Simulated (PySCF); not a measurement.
A species of formula C4H5F has this rotational fingerprint, computed with PBE0-D3(BJ)/def2-SVP geometry optimisation, gas phase in PySCF:

```
Rotational constants : A = 16001, B = 3151, C = 2727 MHz
Dipole components    : |μa| = 0.66 D, |μb| = 0.93 D, |μc| = 0.00 D
Inertial defect      : -6.60 u·Å²
κ                    : -0.94
```

Question: Which structure is it? (One computed conformer of each.)
A. `[F:1][CH2:2][C:3]1=[CH:4][CH2:5]1` with F1–C2–C3–C4 0°
B. `F[C@H]1C=CC1`
C. `[CH2:1]=[C:2]=[CH:3][CH2:4][F:5]` with C2–C3–C4–F5 -126°
D. `C1CC(=C1)F`
E. `[CH2:1]=[CH:2][C:3](=[CH2:4])[F:5]` with C1–C2–C3–C4 180°
F. `[C@H]12C[C@@H]2[C@@H]1F`

Answer: A. It is FCC1=CC1, a near-prolate asymmetric top, point group Cs. The candidates at the same level (rigid rotor, commonest isotopes):

```tsv
SMILES	A (MHz)	B (MHz)	C (MHz)	μa (D)	μb (D)	μc (D)	Δ (u·Å²)	point group	rotor
FCC1=CC1	16001	3151	2727	0.66	0.93	0.00	-6.60	Cs	near-prolate asymmetric top
FC1=CCC1	12324	4519	3453	1.30	0.26	0.00	-6.49	Cs	asymmetric top
F[C@H]1[C@H]2C[C@@H]12	11388	4822	4453	1.79	1.51	0.00	-35.68	Cs	asymmetric top
C=C=CCF	21953	2231	2215	1.45	0.32	1.04	-21.42	C1	near-prolate asymmetric top
F[C@H]1C=CC1	11159	4832	3782	1.61	0.13	0.74	-16.26	–	asymmetric top
C=CC(=C)F	10067	4280	3003	0.38	1.23	0.00	0.00	Cs	asymmetric top
```

`F[C@H]1C=CC1` has B 53 % too high; `FC1=CCC1` has B 43 % too high; `C=C=CCF` has A 37 % too high; `C=CC(=C)F` has A 37 % too low; `F[C@H]1[C@H]2C[C@@H]12` has C 63 % too high. In the right answer the mirror of this Cs structure is the ab plane, so μc vanishes by symmetry. No structure here is proved a minimum.

Cost: 6 timed runs behind this (PBE0-D3(BJ)/def2-SVP geometry optimisation; inputs of 10 atoms) took 8.3 to 27 s of wall time each (median 16 s), on one thread of Arm Neoverse V1 (where recorded). Some hosts were shared, so the times are rough.
